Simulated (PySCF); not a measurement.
PySCF was given this input:
```python
from pyscf import gto, scf, dft

mol = gto.M(
    atom='''
C     0.83519170   -0.01173686   -0.93776301
C     2.08474253   -0.17763721   -0.16953693
C    -0.25450716    0.77739373   -0.46643008
H     0.67704263   -0.66350502   -1.78253322
H     2.08522732   -1.13752773    0.35804127
Cl   -1.35014793   -0.28336693    0.71590498
H     2.94854628   -0.18908383   -0.83515052
H     2.20315945    0.61218429    0.56844018
H     0.02373643    1.60046062    0.18458636
H    -0.97775952    1.06659151   -1.22138880
''',
    basis='3-21g',
    spin=1,
    verbose=4,
)

mf = dft.ROKS(mol)
mf.xc = 'camb3lyp'
mf.kernel()
```

### Question
What does this run give for the dipole moment, <S^2>, nuclear repulsion energy, total energy, Mulliken (on the basis functions themselves) charges in atom order?

### Answer

* **dipole moment**: 3.04 D
* **<S^2>**: 0.750
* **nuclear repulsion energy**: 150.0010 Eh
* **total energy**: -575.152132 Ha
* **Mulliken (on the basis functions themselves) charges in atom order**: C1 -0.10, C2 -0.61, C3 -0.56, H4 0.21, H5 0.23, Cl6 -0.11, H7 0.21, H8 0.21, H9 0.26, H10 0.26

These values belong to the state on which the SCF converged, which isn't shown to be the lowest.
